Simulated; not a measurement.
A nudged elastic band was laid between two geometries of CH4AlF + H2 (9 atoms, charge 0, multiplicity 1).

These are results of RKS PBE-D4/def2-SVP, not measurements.

* movable images: 7
* climbing image: yes
* spring: 5.0 eV/Å²
* optimiser: quadratic models (default)
* start path: through a guess of the saddle point
* force threshold: 0.05 eV/Å
* iteration limit: 60
* end points: relaxed

Image 0:

```xyz
9
Properties=species:S:1:pos:R:3
Al -0.013 -0.009 0.365
C 0.051 0.290 2.296
H -0.876 -0.043 2.808
H 0.916 -0.215 2.774
H 0.161 1.377 2.502
F 1.451 -0.090 -0.473
H -1.315 0.047 -0.558
H -0.553 -2.249 0.276
H -0.136 -2.253 0.929
```

Image 8:

```xyz
9
Properties=species:S:1:pos:R:3
Al -0.112 -0.572 -0.245
C -0.021 -0.192 2.438
H -0.882 0.441 2.714
H 0.587 -0.441 3.328
H 0.641 0.359 1.735
F 1.226 0.438 -0.498
H -1.544 0.121 -0.317
H 0.175 -2.139 -0.262
H -0.386 -1.159 2.027
```

**Question.** Which bonds break or form, and what moves?

**Answer.** Bonds broken: Al1–C2, H8–H9. Bonds formed: Al1–H8, C2–H9. CH4AlF + H2 becomes AlFH2 + CH4.

**Question.** Give the energies along the band, and the barrier.

**Answer.** The run converged. The highest image is number 4 of 0 to 8, 1.04 eV above the first end and 1.32 eV above the last; the last end lies 0.28 eV below the first. A vibrational analysis at the climbing image gives one clearly imaginary mode, 1214i cm⁻¹: a first-order saddle point. The orbitals stay closed-shell, which can raise the energy where a bond breaks towards radicals; this wasn't checked here.

```csv
image,path coordinate (Å),energy (eV),Al1–C2 (Å),H8–H9 (Å),Al1–H8 (Å)
0,0.00,0.00,1.96,0.78,2.31
1,0.51,0.01,1.96,0.77,2.32
2,1.02,0.07,1.96,0.78,2.24
3,1.53,0.43,1.98,0.82,2.01
4,2.04,1.04,2.12,1.09,1.76
5,2.52,0.29,2.36,1.55,1.63
6,3.00,-0.17,2.61,1.98,1.60
7,3.48,-0.27,2.70,2.36,1.59
8,3.96,-0.28,2.71,2.55,1.59
```

**Question.** What is the geometry of the highest image?

**Answer.** 
```xyz
9
Properties=species:S:1:pos:R:3
Al -0.107 -0.303 0.114
C -0.032 -0.080 2.218
H -1.048 0.084 2.629
H 0.566 -0.649 2.961
H 0.489 0.902 2.131
F 1.355 0.165 -0.579
H -1.503 0.097 -0.507
H -0.039 -2.007 0.543
H 0.003 -1.353 1.409
```

**Question.** What are the harmonic wavenumbers there?

**Answer.** 1214i, 97, 177, 403, 428, 551, 622, 632, 713, 820, 1019, 1169, 1233, 1374, 1392, 1662, 1937, 1965, 2952, 3043, 3092 cm⁻¹.

Run time: 110 s on 1 thread of Intel(R) Xeon(R) 6975P-C (Granite Rapids), on a shared host, peak memory 0.15 GiB.
